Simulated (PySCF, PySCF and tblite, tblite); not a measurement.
# N,N,N',N'-tetramethylmethanediamine (C₅H₁₄N₂): conformers and averaged spectra, part 2 of 3

PySCF and tblite. Atoms count from 0. Earlier steps stand in the parts before.

### Step 8. Single-point energy, conformer 2: PBE0/def2-TZVP in chloroform

Job settings and geometry (Å):

```
{"job": {"xc": "PBE0", "basis": "def2-TZVP", "solvent": "chloroform", "kind": "sp"}, "charge": 0, "multiplicity": 1}
C     -1.695328    -1.300465     0.467790
N     -1.470583    -0.028480    -0.170773
C     -1.792763     1.081222     0.689993
C     -0.170864     0.082111    -0.781486
N      0.962815     0.042043     0.130958
C      1.707000     1.267970     0.245762
C      1.803622    -1.120179     0.020704
H     -1.048119    -1.468103     1.355813
H     -2.743813    -1.375375     0.796971
H     -1.510689    -2.118342    -0.247277
H     -1.681908     2.029190     0.139051
H     -1.153727     1.134989     1.597875
H     -2.840951     1.008203     1.020553
H     -0.151443     1.027607    -1.352772
H     -0.079857    -0.734901    -1.519669
H      1.027684     2.116452     0.414378
H      2.388896     1.219988     1.110625
H      2.326409     1.501430    -0.651049
H      2.431245    -1.133202    -0.900296
H      2.487462    -1.178235     0.883323
H      1.195992    -2.036978     0.025561
```

Standard output:

```text
coarse grid: 16240 points
cycle   1  E = -308.1508693614  dE =  5.478e-01  |g| = 3.736e-01  |ddm| = 3.054e+00
cycle   2  E = -308.1460840660  dE =  4.785e-03  |g| = 4.118e-01  |ddm| = 8.510e-01
cycle   3  E = -308.1878134913  dE = -4.173e-02  |g| = 6.096e-02  |ddm| = 4.877e-01
cycle   4  E = -308.1883851871  dE = -5.717e-04  |g| = 2.912e-02  |ddm| = 6.189e-02
cycle   5  E = -308.1885480741  dE = -1.629e-04  |g| = 5.268e-03  |ddm| = 2.182e-02
cycle   6  E = -308.1885536178  dE = -5.544e-06  |g| = 9.317e-04  |ddm| = 3.797e-03
final grid: 153232 points
cycle   7  E = -308.1704873760  dE = -1.269e-04  |g| = 9.620e-03  |ddm| = 1.069e-01
cycle   8  E = -308.1704818339  dE =  5.542e-06  |g| = 1.059e-02  |ddm| = 2.153e-02
cycle   9  E = -308.1705099852  dE = -2.815e-05  |g| = 1.047e-03  |ddm| = 1.008e-02
cycle  10  E = -308.1705101818  dE = -1.966e-07  |g| = 4.527e-04  |ddm| = 1.371e-03
cycle  11  E = -308.1705102208  dE = -3.900e-08  |g| = 5.809e-05  |ddm| = 4.270e-04
cycle  12  E = -308.1705102215  dE = -6.937e-10  |g| = 1.232e-05  |ddm| = 1.028e-04
converged SCF energy = -308.1705102215
```

Wall time 26 s (1 thread of Arm Neoverse V1, shared host); peak memory 1.2 GiB.

Key values: HOMO -5.99 eV, LUMO 1.19 eV; dipole 0.84 D.

### Step 9. Couplings, conformer 1: B3LYP/pcSseg-1+pcJ-1

Job settings and geometry (Å):

```
{"job": {"xc": "B3LYP", "basis": {"default": "pcSseg-1", "H": "pcJ-1"}, "nuclei": ["H", "F", "P", "Si", "B"], "kind": "j"}, "charge": 0, "multiplicity": 1}
C     -1.057293     0.941215     1.440469
N     -0.997415    -0.171521     0.527223
C     -2.280219    -0.771598     0.282311
C     -0.269780     0.134586    -0.676691
N      1.126237     0.359760    -0.405481
C      1.815115     1.032525    -1.472622
C      1.804925    -0.828383     0.045337
H     -1.715352     1.763000     1.075663
H     -1.438469     0.611889     2.419514
H     -0.045762     1.348395     1.573895
H     -2.168643    -1.669644    -0.345651
H     -3.001254    -0.089485    -0.225164
H     -2.737832    -1.082115     1.234979
H     -0.662238     1.047227    -1.183090
H     -0.428074    -0.711368    -1.385732
H      1.888074     0.428746    -2.407129
H      1.305289     1.976560    -1.721878
H      2.842261     1.277498    -1.160484
H      2.803903    -0.573275     0.431890
H      1.220274    -1.288950     0.853752
H      1.933129    -1.585123    -0.762982
```

Standard output:

```text
coarse grid: 16240 points
cycle   1  E = -308.3218770547  dE =  5.154e-01  |g| = 4.371e-01  |ddm| = 3.325e+00
cycle   2  E = -308.2939112762  dE =  2.797e-02  |g| = 5.579e-01  |ddm| = 1.143e+00
cycle   3  E = -308.3729466622  dE = -7.904e-02  |g| = 8.215e-02  |ddm| = 7.102e-01
cycle   4  E = -308.3740476906  dE = -1.101e-03  |g| = 3.412e-02  |ddm| = 7.970e-02
cycle   5  E = -308.3742793212  dE = -2.316e-04  |g| = 5.250e-03  |ddm| = 2.499e-02
cycle   6  E = -308.3742847912  dE = -5.470e-06  |g| = 1.058e-03  |ddm| = 5.118e-03
final grid: 153232 points
cycle   7  E = -308.4277712833  dE = -4.774e-05  |g| = 6.748e-03  |ddm| = 2.485e-02
cycle   8  E = -308.4277654468  dE =  5.836e-06  |g| = 8.201e-03  |ddm| = 1.300e-02
cycle   9  E = -308.4277827854  dE = -1.734e-05  |g| = 7.305e-04  |ddm| = 7.875e-03
cycle  10  E = -308.4277828821  dE = -9.674e-08  |g| = 2.660e-04  |ddm| = 8.487e-04
cycle  11  E = -308.4277828957  dE = -1.356e-08  |g| = 2.709e-05  |ddm| = 1.882e-04
cycle  12  E = -308.4277828958  dE = -1.311e-10  |g| = 1.173e-05  |ddm| = 3.063e-05
converged SCF energy = -308.4277828958

Indirect spin-spin couplings (Hz)
  i      j    bonds     total        FC       PSO       DSO        SD
  7 H    8 H    2    -10.939   -10.813     2.034    -2.160         -
  7 H    9 H    2    -12.141   -12.026     1.893    -2.008         -
  7 H   10 H    4     -0.915    -0.616     1.467    -1.766         -
  7 H   11 H    4      0.862     0.734    -0.982     1.111         -
  7 H   12 H    4      0.534     0.671     0.407    -0.545         -
  7 H   13 H    4      0.910     0.711    -1.174     1.373         -
  7 H   14 H    4     -0.784    -0.538     1.256    -1.502         -
  7 H   19 H    6     -0.206    -0.053     0.892    -1.045         -
  7 H   20 H    6     -0.289    -0.094     1.092    -1.287         -
  8 H    9 H    2    -14.451   -14.285     2.045    -2.211         -
  8 H   10 H    4      0.293     0.575     1.338    -1.620         -
  8 H   11 H    4      0.283     0.460     0.631    -0.808         -
  8 H   13 H    4     -0.834    -0.571     1.445    -1.708         -
  8 H   14 H    4      1.514     1.782     1.658    -1.925         -
  8 H   15 H    6     -0.172     0.016     1.010    -1.198         -
  8 H   16 H    6     -0.155    -0.005     0.752    -0.903         -
  9 H   10 H    4      2.601     2.875     1.682    -1.956         -
  9 H   11 H    4     -0.846    -0.557     1.395    -1.685         -
  9 H   12 H    4      0.531     0.811     1.370    -1.650         -
  9 H   13 H    4      0.542     0.568    -0.136     0.110         -
  9 H   15 H    6     -0.201    -0.060     0.839    -0.980         -
  9 H   19 H    6      0.152     0.027    -0.909     1.033         -
  9 H   20 H    6     -0.206    -0.053     0.891    -1.044         -
 10 H   11 H    2    -11.071   -10.929     2.034    -2.177         -
 10 H   12 H    2    -15.056   -14.871     2.097    -2.282         -
 10 H   18 H    6     -0.155    -0.005     0.751    -0.902         -
 11 H   12 H    2    -11.662   -11.522     2.032    -2.172         -
 11 H   13 H    4      0.698     0.584    -0.814     0.927         -
 11 H   14 H    4      0.265     0.307    -0.012    -0.031         -
 11 H   17 H    6     -0.175    -0.025     0.802    -0.952         -
 11 H   18 H    6     -0.172     0.016     1.010    -1.198         -
 11 H   19 H    6     -0.201    -0.060     0.839    -0.980         -
 12 H   13 H    4     -0.783    -0.510     1.415    -1.688         -
 12 H   14 H    4      0.419     0.668     1.258    -1.507         -
 12 H   15 H    6     -0.175    -0.025     0.802    -0.952         -
 13 H   14 H    2    -10.585   -10.623     1.202    -1.164         -
 13 H   15 H    4      0.256     0.300    -0.003    -0.042         -
 13 H   17 H    4      0.413     0.661     1.255    -1.504         -
 13 H   18 H    4      1.516     1.784     1.657    -1.925         -
 13 H   20 H    4     -0.782    -0.536     1.255    -1.501         -
 14 H   15 H    4      0.693     0.582    -0.806     0.917         -
 14 H   17 H    4     -0.783    -0.509     1.418    -1.692         -
 14 H   18 H    4     -0.835    -0.571     1.445    -1.708         -
 14 H   19 H    4      0.542     0.567    -0.140     0.114         -
 14 H   20 H    4      0.912     0.713    -1.173     1.371         -
 15 H   16 H    2    -11.089   -10.947     2.033    -2.176         -
 15 H   17 H    2    -11.679   -11.539     2.031    -2.171         -
 15 H   18 H    4      0.291     0.467     0.625    -0.800         -
 15 H   19 H    4     -0.846    -0.557     1.394    -1.684         -
 15 H   20 H    4      0.862     0.732    -0.988     1.118         -
 16 H   17 H    2    -15.059   -14.873     2.098    -2.284         -
 16 H   18 H    4      0.295     0.577     1.342    -1.624         -
 16 H   19 H    4      2.629     2.903     1.683    -1.957         -
 16 H   20 H    4     -0.908    -0.610     1.464    -1.763         -
 17 H   19 H    4      0.526     0.806     1.370    -1.650         -
 17 H   20 H    4      0.538     0.677     0.413    -0.552         -
 18 H   19 H    2    -14.458   -14.292     2.043    -2.208         -
 18 H   20 H    2    -10.918   -10.792     2.032    -2.158         -
 19 H   20 H    2    -12.132   -12.017     1.890    -2.005         -
```

Run time: 60 s. Hardware: 1 thread of Arm Neoverse V1, shared host; peak memory 1.2 GiB.

This run: HOMO -5.83 eV, LUMO 1.07 eV; dipole 0.55 D.

### Step 10. Couplings, conformer 2: B3LYP/pcSseg-1+pcJ-1

Job settings and geometry (Å):

```
{"job": {"xc": "B3LYP", "basis": {"default": "pcSseg-1", "H": "pcJ-1"}, "nuclei": ["H", "F", "P", "Si", "B"], "kind": "j"}, "charge": 0, "multiplicity": 1}
C     -1.695328    -1.300465     0.467790
N     -1.470583    -0.028480    -0.170773
C     -1.792763     1.081222     0.689993
C     -0.170864     0.082111    -0.781486
N      0.962815     0.042043     0.130958
C      1.707000     1.267970     0.245762
C      1.803622    -1.120179     0.020704
H     -1.048119    -1.468103     1.355813
H     -2.743813    -1.375375     0.796971
H     -1.510689    -2.118342    -0.247277
H     -1.681908     2.029190     0.139051
H     -1.153727     1.134989     1.597875
H     -2.840951     1.008203     1.020553
H     -0.151443     1.027607    -1.352772
H     -0.079857    -0.734901    -1.519669
H      1.027684     2.116452     0.414378
H      2.388896     1.219988     1.110625
H      2.326409     1.501430    -0.651049
H      2.431245    -1.133202    -0.900296
H      2.487462    -1.178235     0.883323
H      1.195992    -2.036978     0.025561
```

Standard output:

```text
coarse grid: 16240 points
cycle   1  E = -308.3150523174  dE =  4.990e-01  |g| = 4.402e-01  |ddm| = 3.326e+00
cycle   2  E = -308.2902679689  dE =  2.478e-02  |g| = 5.506e-01  |ddm| = 1.095e+00
cycle   3  E = -308.3670085454  dE = -7.674e-02  |g| = 7.302e-02  |ddm| = 6.557e-01
cycle   4  E = -308.3678548403  dE = -8.463e-04  |g| = 3.125e-02  |ddm| = 7.036e-02
cycle   5  E = -308.3680452125  dE = -1.904e-04  |g| = 6.247e-03  |ddm| = 2.426e-02
cycle   6  E = -308.3680527985  dE = -7.586e-06  |g| = 1.306e-03  |ddm| = 5.520e-03
final grid: 153232 points
cycle   7  E = -308.4227652335  dE = -6.422e-05  |g| = 7.510e-03  |ddm| = 3.539e-02
cycle   8  E = -308.4227581842  dE =  7.049e-06  |g| = 9.151e-03  |ddm| = 1.426e-02
cycle   9  E = -308.4227792802  dE = -2.110e-05  |g| = 8.169e-04  |ddm| = 8.311e-03
cycle  10  E = -308.4227793954  dE = -1.152e-07  |g| = 3.300e-04  |ddm| = 8.767e-04
cycle  11  E = -308.4227794166  dE = -2.120e-08  |g| = 4.986e-05  |ddm| = 2.776e-04
cycle  12  E = -308.4227794170  dE = -4.202e-10  |g| = 2.550e-05  |ddm| = 7.124e-05
converged SCF energy = -308.4227794170

Indirect spin-spin couplings (Hz)
  i      j    bonds     total        FC       PSO       DSO        SD
  7 H    8 H    2    -11.097   -10.986     1.973    -2.085         -
  7 H    9 H    2    -11.053   -10.954     1.899    -1.997         -
  7 H   10 H    4     -0.895    -0.601     1.428    -1.722         -
  7 H   11 H    4      1.107     0.966    -1.128     1.269         -
  7 H   12 H    4      0.567     0.706     0.459    -0.598         -
  7 H   13 H    4     -0.934    -0.617     1.525    -1.842         -
  7 H   14 H    4      0.309     0.467     0.478    -0.636         -
  7 H   17 H    6     -0.194    -0.032     0.844    -1.005         -
  7 H   20 H    6      0.369     0.070    -1.628     1.928         -
  8 H    9 H    2    -15.010   -14.841     2.029    -2.198         -
  8 H   10 H    4      0.571     0.845     1.341    -1.615         -
  8 H   11 H    4      0.565     0.705     0.462    -0.602         -
  8 H   13 H    4      1.363     1.622     1.600    -1.859         -
  8 H   14 H    4      0.658     0.898     1.209    -1.449         -
  8 H   15 H    6     -0.155    -0.007     0.737    -0.885         -
  8 H   17 H    6     -0.168     0.019     1.010    -1.196         -
  9 H   10 H    4      2.710     2.987     1.670    -1.947         -
  9 H   11 H    4     -0.894    -0.600     1.427    -1.722         -
  9 H   12 H    4      0.572     0.847     1.342    -1.616         -
  9 H   13 H    4      0.425     0.680     1.244    -1.499         -
  9 H   15 H    6     -0.180    -0.001     0.893    -1.073         -
  9 H   16 H    6     -0.170    -0.009     0.816    -0.977         -
  9 H   17 H    6     -0.170    -0.017     0.783    -0.936         -
  9 H   20 H    6      0.285    -0.029    -1.657     1.971         -
 10 H   11 H    2    -11.046   -10.947     1.899    -1.998         -
 10 H   12 H    2    -15.019   -14.851     2.028    -2.197         -
 10 H   14 H    4      0.428     0.683     1.241    -1.496         -
 10 H   15 H    6      0.284    -0.028    -1.651     1.963         -
 10 H   18 H    6     -0.170    -0.017     0.783    -0.936         -
 10 H   19 H    6     -0.171    -0.009     0.817    -0.979         -
 10 H   20 H    6     -0.180    -0.001     0.894    -1.073         -
 11 H   12 H    2    -11.106   -10.994     1.973    -2.084         -
 11 H   13 H    4      0.309     0.467     0.471    -0.629         -
 11 H   14 H    4     -0.935    -0.619     1.527    -1.843         -
 11 H   15 H    6      0.367     0.068    -1.632     1.931         -
 11 H   18 H    6     -0.193    -0.032     0.844    -1.005         -
 12 H   13 H    4      0.662     0.903     1.210    -1.450         -
 12 H   14 H    4      1.368     1.628     1.600    -1.859         -
 12 H   18 H    6     -0.167     0.019     1.009    -1.196         -
 12 H   20 H    6     -0.155    -0.007     0.737    -0.885         -
 13 H   14 H    2    -16.279   -16.277     1.312    -1.314         -
 13 H   15 H    4      0.300     0.050    -1.481     1.731         -
 13 H   17 H    4      0.168     0.043    -0.906     1.031         -
 13 H   18 H    4     -0.160    -0.035     0.421    -0.546         -
 13 H   19 H    4      1.761     2.032     1.608    -1.879         -
 13 H   20 H    4     -0.364    -0.087     1.351    -1.628         -
 14 H   15 H    4     -0.361    -0.084     1.349    -1.626         -
 14 H   16 H    4      1.761     2.032     1.608    -1.879         -
 14 H   17 H    4     -0.163    -0.039     0.421    -0.545         -
 14 H   18 H    4      0.165     0.039    -0.910     1.036         -
 14 H   20 H    4      0.301     0.053    -1.473     1.721         -
 15 H   16 H    2    -15.496   -15.334     1.967    -2.129         -
 15 H   17 H    2    -11.122   -10.989     1.971    -2.104         -
 15 H   18 H    4     -0.893    -0.599     1.437    -1.731         -
 15 H   19 H    4      0.621     0.894     1.316    -1.589         -
 15 H   20 H    4      2.396     2.670     1.654    -1.928         -
 16 H   17 H    2    -11.328   -11.194     2.011    -2.145         -
 16 H   18 H    4      0.308     0.462     0.529    -0.683         -
 16 H   20 H    4      0.617     0.890     1.314    -1.587         -
 17 H   18 H    4      1.031     0.928    -0.885     0.988         -
 17 H   19 H    4      0.312     0.464     0.523    -0.675         -
 17 H   20 H    4     -0.894    -0.600     1.438    -1.732         -
 18 H   19 H    2    -11.337   -11.203     2.012    -2.146         -
 18 H   20 H    2    -11.107   -10.975     1.972    -2.104         -
 19 H   20 H    2    -15.495   -15.333     1.968    -2.129         -
```

Run time: 61 s. Hardware: 1 thread of Arm Neoverse V1, shared host; peak memory 1.2 GiB.

Key values: HOMO -5.73 eV, LUMO 0.98 eV; dipole 0.71 D.

### Step 11. Boltzmann average: properties at PBE0/pcSseg-1 in chloroform

Job settings and geometry (Å):

```
{"job": {"study": "conf", "smiles": "CN(C)CN(C)C", "search": {"seed": 182, "n_embed": 90, "ff_keep": 18, "window": 3.0, "nmax": 8, "temps": [220, 260, 298.15, 340, 380], "t_ref": 298.15, "order": 0.0005, "geom": true}, "level": {"nmr": {"xc": "PBE0", "basis": "pcSseg-1", "solvent": "chloroform"}, "sp": {"xc": "PBE0", "basis": "def2-TZVP", "solvent": "chloroform"}, "j": {"xc": "B3LYP", "basis": {"default": "pcSseg-1", "H": "pcJ-1"}, "nuclei": ["H", "F", "P", "Si", "B"], "top": 4}}, "kind": "conf"}, "charge": 0, "multiplicity": 1}
C     -1.057293     0.941215     1.440469
N     -0.997415    -0.171521     0.527223
C     -2.280219    -0.771598     0.282311
C     -0.269780     0.134586    -0.676691
N      1.126237     0.359760    -0.405481
C      1.815115     1.032525    -1.472622
C      1.804925    -0.828383     0.045337
H     -1.715352     1.763000     1.075663
H     -1.438469     0.611889     2.419514
H     -0.045762     1.348395     1.573895
H     -2.168643    -1.669644    -0.345651
H     -3.001254    -0.089485    -0.225164
H     -2.737832    -1.082115     1.234979
H     -0.662238     1.047227    -1.183090
H     -0.428074    -0.711368    -1.385732
H      1.888074     0.428746    -2.407129
H      1.305289     1.976560    -1.721878
H      2.842261     1.277498    -1.160484
H      2.803903    -0.573275     0.431890
H      1.220274    -1.288950     0.853752
H      1.933129    -1.585123    -0.762982
```

Standard output:

```text
conformer  sym    E(xTB)   E(DFT)   G(298.15 K)  weight  dipole/D
    1     C2      0.000    0.000    0.000   0.9846    0.737
    2     Cs      0.602    2.197    2.463   0.0154    0.838

mean shielding (ppm) by class
class atoms           220 K      260 K   298.15 K      340 K      380 K
  0 C  0,2,5        142.943    142.932    142.917    142.894    142.869
  1 N  1,4          224.933    224.962    225.004    225.063     225.13
  2 C  3            103.637    103.643    103.653    103.666    103.681
  3 H  7,8,9         29.111     29.111     29.111      29.11     29.109
  4 H  13,14         28.831     28.827     28.822     28.815     28.806
```

The search (ETKDG and KDG, MMFF94s, GFN2-xTB) embedded 90 structures, kept 2 distinct ones after the force field and 2 after xTB; 2 were carried on (window 3.0 kcal/mol at the search's own energies). Energies: PBE0/def2-TZVP in chloroform with D3(BJ).

The conformers at 298 K:

```csv
no.,group,mirror pair,ΔE xTB,ΔE DFT,ΔG,weight (%),μ (D),C0–N1–C3–N4 (°),N1–C3–N4–C5 (°),"A, B, C (GHz)"
1,C2,yes,0.00,0.00,0.00,98.5,0.74,67,-163,"4.57, 1.51, 1.49"
2,Cs,no,0.60,2.20,2.46,1.5,0.84,-65,-112,"3.92, 1.88, 1.48"
```

Energies in kcal/mol. ΔG holds xTB vibrations and rotation, symmetry numbers and mirror pairs.

Weights (%) by temperature:

```csv
no.,220 K,260 K,298 K,340 K,380 K
1,99.6,99.2,98.5,97.5,96.4
2,0.4,0.9,1.5,2.5,3.6
```

Other ways of weighting, at the same temperature:

```csv
scheme,1,2,mean μ (D)
DFT free energy,98,2,0.74
"DFT energy, symmetry counted",98,2,0.74
DFT energy alone,98,2,0.74
"xTB energy, symmetry counted",73,27,0.76
xTB free energy,81,19,0.76
lowest conformer only,100,0,0.74
equal weights,50,50,0.79
conformers found from three starts alone,100,0,0.74
```

Shifts against references run at the same level (¹⁵N NH3 267.8, ¹H TMS 31.25, ¹³C TMS 185.2 ppm of shielding), by class of atoms, at 298 K:

```csv
atoms,environment,no. 1,no. 2,average
C3,sp3 CH2 bonded to 2 N,81.5,80.2,81.5
"C0, C2, C5, C6",methyl carbon bonded to N,42.2,44.5,42.2
"H13, H14",hydrogen on an sp3 CH2 bonded to 2 N,2.41,3.17,2.43
"H7, H8, H9 and 9 more",hydrogen on a methyl carbon bonded to N,2.14,2.21,2.14
"N1, N4",amine nitrogen,42.9,36.9,42.8
```

Couplings (Hz, B3LYP/pcSseg-1+pcJ-1; one pair named for each class, the eight largest averages at most for each number of bonds), from conformers that hold 100 % of the weight:

```csv
pair,bonds,no. 1,no. 2,average
H7–H8,2,-12.6,-12.5,-12.6
H13–H14,2,-10.6,-16.3,-10.7
```

Effective distances for nuclear Overhauser effects, ⟨r⁻⁶⟩^(−1/6) as a mean over all pairs of two classes, so longer than the nearest pair where a class holds remote atoms (Å): H7···H13 2.90.

(Part 2 of 3 ends here.)
